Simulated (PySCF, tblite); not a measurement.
# Complex of formic acid and hydrogen cyanide

A gas-phase complex of formic acid and hydrogen cyanide; neutral, singlet. The structure comes from a short search (6 tight-binding starts) and was relaxed by PBE0-D3(BJ)/def2-SVPD; another way of binding may lie lower. No frequency run checks that it is a minimum.

Parts: 1 = formic acid (O=CO), atoms 1–5; 2 = hydrogen cyanide (C#N), atoms 6–8.

Coordinates in Å:
```
O1      0.539   -0.833    0.162
C2     -0.285    0.018    0.751
O3     -1.072    0.737    0.194
H4      0.415   -0.790   -0.813
H5     -0.157   -0.020    1.851
C6     -0.580    0.021   -3.399
N7      0.036   -0.542   -2.608
H8     -1.164    0.556   -4.131
```

```tsv
contact	kind (by geometry)	distance (Å)	angle (°)
H4···N7	hydrogen bond	1.852	173
```

Interaction energies are complex less parts, with the parts frozen as they stand in it; counterpoise-corrected, in kcal/mol (PySCF). The CCSD(T) estimate is Hartree-Fock/aug-cc-pVQZ, plus the MP2 correlation part extrapolated as X⁻³ from aug-cc-pVTZ and aug-cc-pVQZ, plus CCSD(T) less MP2 in aug-cc-pVDZ; noble-gas cores are frozen. It isn't the exact limit.

Task: How strongly do the parts interact, level by level?

Result: 
```json
{"level": "Hartree-Fock/aug-cc-pVQZ", "interaction": "-3.56", "superposition error removed": "-"}
{"level": "wB97M-D3(BJ)/def2-TZVPD", "interaction": "-5.95", "superposition error removed": "-0.10"}
{"level": "PBE0-D3(BJ)/def2-TZVPD", "interaction": "-6.60", "superposition error removed": "-0.09"}
{"level": "MP2/aug-cc-pVQZ", "interaction": "-6.55", "superposition error removed": "-0.36"}
{"level": "CCSD(T), estimated basis limit", "interaction": "-6.16", "superposition error removed": "-"}
```

Task: What holds them together? Decompose the wB97M-D3(BJ)/def2-TZVPD energy: frozen parts, their antisymmetrised product, then relaxation.

Result: electrostatic -10.5, Pauli repulsion +11.6, orbital relaxation -6.0, dispersion correction -1.2 kcal/mol, which sum to the value before the counterpoise correction; the Pauli term holds the exchange-correlation of the frozen density too. Of the attraction, 59 % is electrostatic, 34 % is orbital relaxation, 7 % is dispersion correction.

The parts were also relaxed and run alone, at the levels used for the complex: shieldings by PBE0/pcSseg-2.

Task: How do these values change when the complex forms?

Result: 
| property | alone | in the complex | change |
| --- | --- | --- | --- |
| O1–H4 bond (Å) | 0.970 | 0.983 | +0.014 |
| shielding of H4 (ppm) | 25.31 | 21.81 | -3.50 |
| shielding of N7 (ppm) | -49.0 | -27.8 | +21.2 |
| shielding of O1 (ppm) | 117.7 | 107.3 | -10.4 |

Cost: 5 timed runs behind this (inputs of 8 atoms), on one thread of Intel Xeon 6975P-C. Among them: PBE0/pcSseg-2 NMR shielding in PySCF, 24 s. The hosts were shared, so the times are rough.
